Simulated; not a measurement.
The cluster C4⁻. Charge -1, multiplicity 2. Geometry PBE-D4/def2-TZVPD; atoms count from 1.

```xyz
4

C     0.433    0.310   -0.406
C    -1.263   -0.906    1.184
C     1.263    0.906   -1.184
C    -0.433   -0.310    0.406
```

The structure comes from a short search, and lower isomers may exist.

(1) Estimate the Mulliken populations from the PBE0/def2-TZVPD orbitals of the program.

(2) Where does the spin sit?

(3) And the Mayer bond orders between heavy atoms (over 0.3)?

Results:

(1) 
| atom | charge (e) | spin (α − β) |
| --- | --- | --- |
| C1 | 0.44 | 0.26 |
| C2 | -0.94 | 0.24 |
| C3 | -0.94 | 0.24 |
| C4 | 0.44 | 0.26 |
Mulliken values depend strongly on the basis. With diffuse functions, as here, like atoms can get unlike values, and bond orders can come out too low or too high.

(2) Summed by element: C 1.00, of 1 unpaired in all. Largest on single atoms: C1 0.26, C4 0.26, C2 0.24.

(3) C1–C3 0.37 (1.28 Å); C1–C4 1.65 (1.34 Å); C2–C4 0.37 (1.28 Å).
